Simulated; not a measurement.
The gradient vanishes at this geometry of C2H4 (point group D2h).

```xyz
6

C      0.0000     0.0000    -0.7376
C      0.0000     0.0000     0.7376
H      0.0000     0.0000    -1.8071
H      0.0000     0.0000     1.8071
H      0.9803     0.0000     0.0000
H     -0.9803     0.0000     0.0000
```
Charge 0, spin multiplicity 1.

Problem. A frequency calculation with PBE/def2-TZVP, restricted follows. What does it show?

Solution. Saddle of order 5. Harmonic wavenumbers (cm⁻¹): 3085i, 1250i, 800i, 788i, 353i, 667 (the lowest ones). The lowest imaginary mode moves mainly H6, H5. Stepping along it and relaxing lowers the energy by 199.2 kcal/mol: the atoms rearrange to a network that is planar, 5 bonds (2 C with 3 neighbours), SMILES C=C, and the point group is then D2h (minimum). At the first point: 3085i cm⁻¹ is unusually large; such a value can come from a nearby crossing of states, though the restricted determinant here tests as stable. So large a drop along so stiff a mode may mean that the electronic configuration changes on the way.
